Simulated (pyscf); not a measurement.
## Four-centre exchange: `[CH3][Zn][CH3]` + `[OH2]` → `[CH4]` + `[CH3][Zn][OH]`

Gas phase, singlet surface, charge 0. Bonds broken: C1–Zn2, H4–O10. Bonds formed: C1–H4, Zn2–O10. Structures and frequencies: ωB97X-D3(BJ)/def2-SVP in PySCF.

Transition state (Å):

```xyz
12

C      0.7490    -1.0528    -0.0152
Zn    -0.1552     1.0010    -0.0398
C     -0.1973     2.9501     0.0070
H     -0.9652    -1.1494    -0.0217
H      1.8121    -1.3318    -0.0576
H      0.6078    -0.4933     0.9447
H     -0.7972     3.3151     0.8570
H     -0.6494     3.3538    -0.9137
H      0.8146     3.3748     0.1005
O     -1.6906    -0.3901    -0.0599
H      0.5303    -0.5323    -0.9853
H     -2.2930    -0.5098     0.6841
```

One imaginary mode, 608i cm⁻¹; descent along it reached the two sides named, in the forms told below.

```json
[
 {"bond": "C1–Zn2", "change": "breaks", "reactant side (Å)": "1.967", "saddle": "2.244", "product side": "3.1"},
 {"bond": "H4–O10", "change": "breaks", "reactant side (Å)": "0.965", "saddle": "1.051", "product side": "2.466"},
 {"bond": "C1–H4", "change": "forms", "reactant side (Å)": "3.2", "saddle": "1.717", "product side": "1.100"},
 {"bond": "Zn2–O10", "change": "forms", "reactant side (Å)": "2.264", "saddle": "2.072", "product side": "1.790"}
]
```

Electronic energies relative to the separated reactants (kcal/mol):

```csv
level,barrier,reaction energy,reverse barrier
ωB97X-D3(BJ)/def2-TZVP,42.3,-17.3,59.6
PBE/def2-TZVP,40.1,-17.2,57.4
r²SCAN/def2-TZVP,38.2,-18.6,56.8
B3LYP-D3(BJ)/def2-TZVP,42.1,-18.4,60.5
PBE0-D3(BJ)/def2-TZVP,40.2,-16.3,56.6
M06-2X/def2-TZVP,36.3,-18.3,54.5
ωB97M-D3(BJ)/def2-TZVP,41.7,-16.9,58.6
HF/def2-TZVP,50.6,-20.3,70.9
```

With ωB97M-D3(BJ)/def2-TZVP energies and thermal terms (ideal gas, 1 atm, RRHO with modes under 100 cm⁻¹ raised to 100, one conformer, R ln 2 for chiral ones without a mode under 150 cm⁻¹), in kcal/mol:

```json
[
 {"T (K)": "298", "ΔH‡": "41.0", "ΔG‡": "50.7", "ΔH": "-16.6", "ΔG": "-17.0"},
 {"T (K)": "600", "ΔH‡": "41.1", "ΔG‡": "60.5", "ΔH": "-16.9", "ΔG": "-17.3"},
 {"T (K)": "900", "ΔH‡": "41.6", "ΔG‡": "70.1", "ΔH": "-17.1", "ΔG": "-17.5"},
 {"T (K)": "1200", "ΔH‡": "42.3", "ΔG‡": "79.5", "ΔH": "-17.2", "ΔG": "-17.6"}
]
```

On the reactant side the descent ends in a complex, 6.9 kcal/mol under the separated species and 49.2 kcal/mol under the saddle at ωB97X-D3(BJ)/def2-TZVP. One saddle was located, and it is an unusual one: the leaving methyl has two of its hydrogens turned towards zinc and its open face turned away from it. In the usual four-centre exchange that face points between zinc and the incoming proton, which should cost clearly less, so the barriers here belong to this saddle and are not the reaction's lowest. Elements up to Kr have no core potential and no relativistic terms here.
